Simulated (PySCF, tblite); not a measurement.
# C5H8: changes of charge, electronic excitations, EPR parameters, part 3 of 3

tblite 0.8.0 and PySCF 2.14.0. Atoms count from 0. The steps go on from the part before.

## 14. Single point (C5H8): wB97X-D3(BJ)/ma-def2-TZVP in acetonitrile

Geometry: PBE0-D3(BJ)/def2-SVP.

Job settings and geometry (Å):

```
{"job": {"kind": "sp", "xc": "wB97X", "basis": "ma-def2-TZVP", "d3": "d3bj", "grid": 2, "solvent": "acetonitrile"}, "charge": 0, "multiplicity": 1}
C      1.979924    -0.107608    -0.277175
C      0.967466     0.561390     0.290792
C     -0.453089     0.215284     0.192445
C     -1.367653     0.978114     0.816860
C     -0.843168    -0.990841    -0.608993
H      1.818343    -1.002742    -0.883823
H      3.014085     0.221687    -0.151521
H      1.193353     1.452060     0.888381
H     -1.069950     1.854581     1.399449
H     -2.435462     0.750079     0.764909
H     -1.931765    -1.136099    -0.607014
H     -0.373123    -1.902651    -0.205851
H     -0.510148    -0.894952    -1.655265
```

The program printed:

```text
final grid: 99016 points
cycle   1  E = -195.4866403176  dE = -2.782e-04  |g| = 9.775e-03  |ddm| = 1.928e-01
cycle   2  E = -195.4866709700  dE = -3.065e-05  |g| = 6.153e-03  |ddm| = 5.532e-02
cycle   3  E = -195.4866812327  dE = -1.026e-05  |g| = 1.638e-03  |ddm| = 1.012e-02
cycle   4  E = -195.4866825808  dE = -1.348e-06  |g| = 8.931e-04  |ddm| = 8.557e-03
cycle   5  E = -195.4866828352  dE = -2.544e-07  |g| = 7.127e-05  |ddm| = 2.564e-03
cycle   6  E = -195.4866828406  dE = -5.432e-09  |g| = 3.179e-05  |ddm| = 6.727e-04
converged SCF energy = -195.4866828406
```

Run time: 9.3 s. Hardware: 1 thread of Arm Neoverse V1, shared host; peak memory 0.81 GiB.

## 15. Single point (C5H8+ (doublet), [CH2][CH+]C(=C)C): wB97X-D3(BJ)/ma-def2-TZVP in acetonitrile

Geometry: PBE0-D3(BJ)/def2-SVP.

Job settings and geometry (Å):

```
{"job": {"kind": "sp", "xc": "wB97X", "basis": "ma-def2-TZVP", "d3": "d3bj", "grid": 2, "solvent": "acetonitrile"}, "charge": 1, "multiplicity": 2}
C      2.008752    -0.094180    -0.287465
C      0.956521     0.525903     0.347910
C     -0.411583     0.178755     0.165181
C     -1.341707     0.923234     0.906210
C     -0.872295    -0.921915    -0.721123
H      1.861343    -0.904496    -1.007358
H      3.038993     0.212374    -0.083281
H      1.180384     1.338520     1.046628
H     -1.016813     1.719063     1.583672
H     -2.415724     0.728533     0.825390
H     -1.909401    -0.765233    -1.045866
H     -0.851671    -1.872947    -0.157188
H     -0.238688    -1.053455    -1.607716
```

The program printed:

```text
final grid: 99016 points
cycle   1  E = -195.2533395703  dE = -3.388e-04  |g| = 6.323e-03  |ddm| = 2.150e-01
cycle   2  E = -195.2533651940  dE = -2.562e-05  |g| = 4.232e-03  |ddm| = 5.360e-02
cycle   3  E = -195.2533748966  dE = -9.703e-06  |g| = 1.112e-03  |ddm| = 9.371e-03
cycle   4  E = -195.2533766556  dE = -1.759e-06  |g| = 3.567e-04  |ddm| = 9.874e-03
cycle   5  E = -195.2533769570  dE = -3.014e-07  |g| = 2.024e-04  |ddm| = 1.273e-03
cycle   6  E = -195.2533771533  dE = -1.962e-07  |g| = 1.110e-04  |ddm| = 8.013e-04
cycle   7  E = -195.2533772133  dE = -6.004e-08  |g| = 4.007e-05  |ddm| = 5.472e-04
cycle   8  E = -195.2533772186  dE = -5.256e-09  |g| = 2.160e-05  |ddm| = 1.443e-04
converged SCF energy = -195.2533772186
```

It took 17 s on 1 thread of Arm Neoverse V1, shared host; peak memory 0.81 GiB.

## 16. Changes of charge: wB97X-D3(BJ)/ma-def2-TZVP

This step combines the energies above: geometries from PBE0-D3(BJ)/def2-SVP, zero-point and thermal terms from PBE0-D3(BJ)/def2-SVP.

Job settings and geometry (Å):

```
{"job": {"kind": "rx", "dirs": [1], "geom": {"xc": "PBE0", "basis": "def2-SVP", "d3": "d3bj", "grid": 1}, "hess": 1, "level": {"xc": "wB97X", "basis": "ma-def2-TZVP", "d3": "d3bj", "solvents": ["acetonitrile"]}}, "charge": 0, "multiplicity": 1}
C      1.979924    -0.107608    -0.277175
C      0.967466     0.561390     0.290792
C     -0.453089     0.215284     0.192445
C     -1.367653     0.978114     0.816860
C     -0.843168    -0.990841    -0.608993
H      1.818343    -1.002742    -0.883823
H      3.014085     0.221687    -0.151521
H      1.193353     1.452060     0.888381
H     -1.069950     1.854581     1.399449
H     -2.435462     0.750079     0.764909
H     -1.931765    -1.136099    -0.607014
H     -0.373123    -1.902651    -0.205851
H     -0.510148    -0.894952    -1.655265
```

Output (the driver's rows laid out field by field):

```text
ionisation and electron attachment, wB97X-D3(BJ)/ma-def2-TZVP // PBE0-D3(BJ)/def2-SVP

row 1
  change                  oxidation
  charge                  1
  multiplicity            2
  vertical_ev             8.7756
  vertical_s2             0.792
  formula                 C5H8
  smiles                  [CH2][CH+]C(=C)C
  kept                    yes
  pieces                  1
  point_group             C1
  adiabatic_electronic_ev 8.6363
  adiabatic_ev            8.5907
  free_energy_ev          8.5506
  s2                      0.801
  bonds_moved             2 3 1.345 1.403; 1 2 1.465 1.423; 0 1 1.34 1.377; 2 4 1.5 1.486
  spin_on                 3 C 0.569; 0 C 0.448
  charge_moved            3 C 0.231; 0 C 0.223; 2 C 0.108
  vertical_back_ev        8.3593
  relaxation_parent_ev    0.277
  relaxation_ion_ev       0.1393
  reorganisation_ev       0.4163
  solution                solvent acetonitrile, absolute_potential_v 6.2629, solvation_parent_kj -10.07, solvation_ion_kj -230.8
```

Run time: 13 min. Hardware: 1 thread of Arm Neoverse V1, shared host; peak memory 0.81 GiB.

Energy taken up on oxidation, or given off on reduction (eV; adiabatic with zero-point energy):

| change | product | vertical | adiabatic | free energy | reorganisation | ⟨S²⟩ |
| --- | --- | --- | --- | --- | --- | --- |
| oxidation (multiplicity 2) | [CH2][CH+]C(=C)C | 8.78 | 8.59 | 8.55 | 0.42 | 0.80 |

On oxidation to multiplicity 2 charge changes most on C3 (+0.23 e), C0 (+0.22 e), C2 (+0.11 e); the spin sits on C3 (0.57), C0 (0.45); the bond C2–C3 goes from 1.345 to 1.403 Å; the absolute potential is 6.26 V in acetonitrile.

## 17. Electronic excitations: TDDFT B3LYP/def2-SVPD

Settings changed since step 16:

```diff
@@ -1,2 +1,2 @@
-{"job": {"kind": "rx", "dirs": [1], "geom": {"xc": "PBE0", "basis": "def2-SVP", "d3": "d3bj", "grid": 1}, "hess": 1, "level": {"xc": "wB97X", "basis": "ma-def2-TZVP", "d3": "d3bj", "solvents": ["acetonitrile"]}}, "charge": 0, "multiplicity": 1}
+{"job": {"kind": "uv", "xc": "B3LYP", "basis": "def2-SVPD", "nstates": 6, "ntriplets": 0}, "charge": 0, "multiplicity": 1}
 C      1.979924    -0.107608    -0.277175
```

Method: TDDFT B3LYP/def2-SVPD, vertical, gas phase, core orbitals frozen in the response.

The program printed:

```text
coarse grid: 10392 points
cycle   1  E = -195.0986561484  dE =  3.067e-01  |g| = 3.798e-01  |ddm| = 6.909e+00
cycle   2  E = -195.0919999531  dE =  6.656e-03  |g| = 4.139e-01  |ddm| = 1.544e+00
cycle   3  E = -195.1408644907  dE = -4.886e-02  |g| = 2.947e-02  |ddm| = 7.941e-01
cycle   4  E = -195.1408457534  dE =  1.874e-05  |g| = 3.130e-02  |ddm| = 1.228e-01
cycle   5  E = -195.1410984879  dE = -2.527e-04  |g| = 4.449e-03  |ddm| = 4.959e-02
cycle   6  E = -195.1411031619  dE = -4.674e-06  |g| = 1.367e-03  |ddm| = 1.197e-02
final grid: 99016 points
cycle   7  E = -195.1826311464  dE = -4.001e-05  |g| = 5.138e-03  |ddm| = 1.854e-01
cycle   8  E = -195.1826284010  dE =  2.745e-06  |g| = 6.119e-03  |ddm| = 2.649e-02
cycle   9  E = -195.1826384102  dE = -1.001e-05  |g| = 6.292e-04  |ddm| = 1.140e-02
cycle  10  E = -195.1826384974  dE = -8.721e-08  |g| = 2.537e-04  |ddm| = 1.319e-03
cycle  11  E = -195.1826385140  dE = -1.661e-08  |g| = 8.346e-05  |ddm| = 5.301e-04
cycle  12  E = -195.1826385160  dE = -1.977e-09  |g| = 1.676e-05  |ddm| = 1.762e-04
cycle  13  E = -195.1826385161  dE = -7.367e-11  |g| = 3.004e-06  |ddm| = 4.968e-05
converged SCF energy = -195.1826385161

Static polarisability (au): isotropic 67.115, principal 44.314 61.742 95.287

Singlet excitations
state   eV       nm        f      main configurations
  1   5.6591    219.1   0.57955   H->L 0.97
  2   6.2011    199.9   0.00103   H->L+1 0.99
  3   6.6856    185.4   0.00047   H-1->L 0.65, H->L+4 0.35
  4   6.8125    182.0   0.01746   H->L+2 0.92
  5   6.9312    178.9   0.02733   H->L+3 0.85
  6   7.0246    176.5   0.00002   H-2->L 0.94
```

Wall time 13 s (1 thread of Arm Neoverse V1, shared host); peak memory 0.72 GiB.

Frontier orbitals and where they lie:

| orbital | eV | atoms |
| --- | --- | --- |
| HOMO−3 | -10.20 | C4 30 %, C3 16 %, C2 13 % |
| HOMO−2 | -9.39 | C1 20 %, C2 18 %, C4 13 % |
| HOMO−1 | -8.54 | C1 27 %, C2 20 %, C0 17 % |
| HOMO | -6.52 | C3 27 %, C0 23 %, C2 20 % |
| LUMO | -1.05 | C3 25 %, C0 24 %, C1 16 % |
| LUMO+1 | 0.56 | C4 18 %, C3 13 %, C0 12 % |
| LUMO+2 | 1.19 | C3 19 %, H8 14 %, H5 14 % |

With each of the 6 states as a Gaussian band of 0.4 eV half-width at 1/e, the curve within the window shown has maxima at 219 nm (ε 23,000), 180 nm (ε 1,800) L/(mol cm). Beyond the last state computed it falls off for lack of states. The curve at chosen wavelengths:

| nm | ε (L/mol/cm) |
| --- | --- |
| 169 | 560 |
| 172 | 996 |
| 175 | 1444 |
| 178 | 1740 |
| 181 | 1778 |
| 184 | 1577 |
| 187 | 1272 |
| 190 | 1062 |
| 193 | 1176 |
| 196 | 1873 |
| 199 | 3415 |
| 202 | 5984 |
| 205 | 9536 |
| 208 | 13714 |
| 211 | 17866 |
| 214 | 21224 |
| 217 | 23149 |
| 220 | 23336 |
| 223 | 21877 |
| 226 | 19181 |
| 229 | 15812 |
| 232 | 12315 |
| 235 | 9103 |
| 238 | 6412 |
| 241 | 4321 |
| 244 | 2796 |

Further results of this job:

| property | computed |
| --- | --- |
| dipole moment (D) | 0.27 |
| polarisability (Å³) | 9.95 |
| HOMO–LUMO gap (eV) | 5.47 |
| −ε(HOMO) (eV) | 6.52 |

## 18. EPR parameters (C₅H₈+ (doublet), [CH2][CH+]C(=C)C): UKS B3LYP, pcH-1 on C H

Job settings and geometry (Å):

```
{"job": {"kind": "epr", "basis": "pcH-1"}, "charge": 1, "multiplicity": 2}
C      2.008752    -0.094180    -0.287465
C      0.956521     0.525903     0.347910
C     -0.411583     0.178755     0.165181
C     -1.341707     0.923234     0.906210
C     -0.872295    -0.921915    -0.721123
H      1.861343    -0.904496    -1.007358
H      3.038993     0.212374    -0.083281
H      1.180384     1.338520     1.046628
H     -1.016813     1.719063     1.583672
H     -2.415724     0.728533     0.825390
H     -1.909401    -0.765233    -1.045866
H     -0.851671    -1.872947    -0.157188
H     -0.238688    -1.053455    -1.607716
```

Method: UKS B3LYP, pcH-1 on C H, non-relativistic, mean-field spin-orbit, GIAO.

The program printed:

```text
UKS, coarse grid
  cycle   1  E = -194.99970463  |g| = 1.84e-01
  cycle   2  E = -194.99817644  |g| = 1.95e-01
  cycle   3  E = -195.01622008  |g| = 4.93e-02
  cycle   4  E = -195.01700279  |g| = 3.63e-02
  cycle   5  E = -195.01784475  |g| = 4.85e-03
  cycle   6  E = -195.01787780  |g| = 3.13e-03
  cycle   7  E = -195.01788957  |g| = 1.82e-03
  cycle   8  E = -195.01789218  |g| = 4.13e-04
UKS, final grid
  cycle   1  E = -195.01791963  |g| = 5.80e-04
  cycle   2  E = -195.01791938  |g| = 9.08e-04
  cycle   3  E = -195.01791981  |g| = 8.59e-05
  cycle   4  E = -195.01791982  |g| = 3.35e-05
  cycle   5  E = -195.01791982  |g| = 3.36e-05
  cycle   6  E = -195.01791982  |g| = 5.25e-06
E = -195.01791982 Eh   <S^2> = 0.7728 (exact 0.7500)
g shifts (ppm)      1          2          3
  rmc          -133       -133       -133
  gc              2         32         33
  oz_so           3          6       1034
  total        -129        -96        934
hyperfine (MHz)  atom isotope    a_iso     a_fc   dipolar eigenvalues
    0   13C      33.19      33.19    -34.37    -34.09     68.46
    1   13C     -12.71     -12.71     -4.10      0.99      3.12
    2   13C      -8.55      -8.55     -9.12     -4.60     13.72
    3   13C      43.79      43.79    -45.09    -44.64     89.73
    4   13C      -3.60      -3.60     -1.37      0.00      1.37
    5    1H     -28.03     -28.03    -14.83     -2.57     17.40
    6    1H     -28.69     -28.69    -15.67     -2.41     18.08
    7    1H      -0.90      -0.90     -4.36     -0.80      5.17
    8    1H     -36.79     -36.79    -19.91     -3.20     23.11
    9    1H     -37.28     -37.28    -20.44     -3.06     23.50
   10    1H       5.83       5.83     -2.88     -1.25      4.13
   11    1H      32.26      32.26     -2.24     -1.06      3.29
   12    1H       7.47       7.47     -2.53      0.50      2.03
```

It took 26 s on 1 thread of Arm Neoverse V1, shared host; peak memory 0.65 GiB.

Principal g values 2.00219, 2.00222, 2.00325; g(iso) = 2.00256, against 2.00232 for a free electron.

Mean a(iso) over the nuclei that a row names, and the largest dipolar term of the row (other rows stand at the frozen geometry):

| nuclei | isotope | a(iso) (MHz) | a(iso) (G, at g = 2.0023) | largest dipolar term (MHz) |
| --- | --- | --- | --- | --- |
| C3 | 13C | 43.8 | 15.6 | 89.7 |
| H9 | 1H | -37.3 | -13.3 | 23.5 |
| H8 | 1H | -36.8 | -13.1 | 23.1 |
| C0 | 13C | 33.2 | 11.8 | 68.5 |
| H5, H6 | 1H | -28.4 | -10.1 | 18.1 |
| H10, H11, H12 | 1H | 15.2 | 5.4 | 4.1 |
| C1 | 13C | -12.7 | -4.5 | -4.1 |
| C2 | 13C | -8.6 | -3.1 | 13.7 |
| C4 | 13C | -3.6 | -1.3 | -1.4 |
| H7 | 1H | -0.9 | -0.3 | 5.2 |

Mulliken spin populations:

C0 0.45; C1 -0.01; C2 0.06; C3 0.57; C4 0.00; H5 -0.02; H6 -0.02; H7 0.00; H8 -0.02; H9 -0.02; H10 0.00; H11 0.01; H12 0.00

In first order the couplings over 0.8 MHz of 1H give 96 distinct lines over 63.2 G, if the averaged nuclei exchange fast.

## 19. Spectra of the species

Job settings and geometry (Å):

```
{"job": {"kind": "rx", "dirs": [1], "geom": {"xc": "PBE0", "basis": "def2-SVP", "d3": "d3bj", "grid": 1}, "hess": 1, "level": {"xc": "wB97X", "basis": "ma-def2-TZVP", "d3": "d3bj", "solvents": ["acetonitrile"]}, "spectra": true}, "charge": 0, "multiplicity": 1}
C      1.979924    -0.107608    -0.277175
C      0.967466     0.561390     0.290792
C     -0.453089     0.215284     0.192445
C     -1.367653     0.978114     0.816860
C     -0.843168    -0.990841    -0.608993
H      1.818343    -1.002742    -0.883823
H      3.014085     0.221687    -0.151521
H      1.193353     1.452060     0.888381
H     -1.069950     1.854581     1.399449
H     -2.435462     0.750079     0.764909
H     -1.931765    -1.136099    -0.607014
H     -0.373123    -1.902651    -0.205851
H     -0.510148    -0.894952    -1.655265
```

The program printed:

```text
uv C=CC(=C)C +0: TDDFT B3LYP/def2-SVPD, vertical, gas phase, core orbitals frozen in the response
epr [CH2][CH+]C(=C)C +1: UKS B3LYP, pcH-1 on C H, non-relativistic, mean-field spin-orbit, GIAO
```

Run time: 39 s. Hardware: 1 thread of Arm Neoverse V1, shared host; peak memory 0.65 GiB.

This step only lists the spectra that were run on the species above.

## 20. Summary of results

The summary covers parts 1 to 3.

```
                                     quantity                                value
    strongest single infrared mode (GFN2-xTB)                 3130 cm⁻¹, 85 km/mol
                 zero-point energy (GFN2-xTB)                        69.6 kcal/mol
                                  point group                                   Cs
         rotational constants (main isotopes)                 8.55, 4.17, 2.85 GHz
        surface potential, least and greatest                   -0.70 V and 0.82 V
ionisation energy (wB97X-D3(BJ)/ma-def2-TZVP)  vertical 8.78 eV, adiabatic 8.59 eV
             lowest singlet (B3LYP/def2-SVPD)          5.66 eV (219 nm), f = 0.580
```

In words: All 33 modes are real, so the xTB geometry is a minimum. Unscaled tight-binding wavenumbers are off by several per cent, some by more. Its intensities can rank the bands wrongly. Relaxing lowered the energy by 0.045 eV in 2 steps; the close pair that moved most is C0–H5, from 1.077 to 1.093 Å (PBE0/def2-SVP). At wB97X-D3(BJ)/ma-def2-TZVP, relaxation with the zero-point term after oxidation moves the energy taken up from 8.78 eV (vertical) to 8.59 eV (adiabatic, with zero-point energy). The lowest singlet, at 5.66 eV, is HOMO→LUMO 0.97 and is bright.
